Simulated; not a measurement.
Job for the program: R-PBE/def2-TZVPPD on C2H2 (SMILES C#C) with ghost functions, monomers drawn apart or pushed together. Files ending in .json are basis or fitting sets from the Basis Set Exchange.

Input:
```yaml
crystal:
  periodic: [false, false, false]
  atoms:
    - {symbol: C, position_ang: [-0.13296582, -0.10574667, 0.11218648]}
    - {symbol: C, position_ang: [0.35732020, 0.38157968, -0.86583565]}
    - {symbol: H, position_ang: [-0.55975168, -0.53367843, 0.98988141]}
    - {symbol: H, position_ang: [0.78737977, 0.81099856, -1.73748790]}
basis:
  gaussian:
    orbitals: def2-TZVPPD.json
    ghost_atoms:
      - {symbol: C, position_ang: [0.59191860, -0.33654844, 5.39052000]}
      - {symbol: F, position_ang: [-0.51465462, -1.06105127, 4.94248310]}
      - {symbol: H, position_ang: [1.07494671, 0.12591532, 4.52971845]}
      - {symbol: H, position_ang: [0.24517845, 0.42603711, 6.08763352]}
      - {symbol: H, position_ang: [1.27611709, -1.02444536, 5.88690583]}
hamiltonian:
  xc: {name: PBE}
scf: {lower_state_search: off}
```

The head of its log:

```
WARN dft: RAYON_NUM_THREADS=1 ignored (pool sized by the plan → 1); use --threads N
Functional definition: PBE
these checks for a lower state are left out or cut short: stability, starts, cluster_reference, orbital_swaps, neighbouring_geometries, increment
integrals: 0.09 GiB planned
970 factors; their error is unknown
mean field: 0.83 GiB planned
mean field evaluation 1: about -2095.9284 eV, gradient 5.0e1 eV
mean field evaluation 2: about -2089.5682 eV, gradient 6.8e1 eV
```

Problem. Give the final energy of this run.

Solution. -77.2523 hartree.
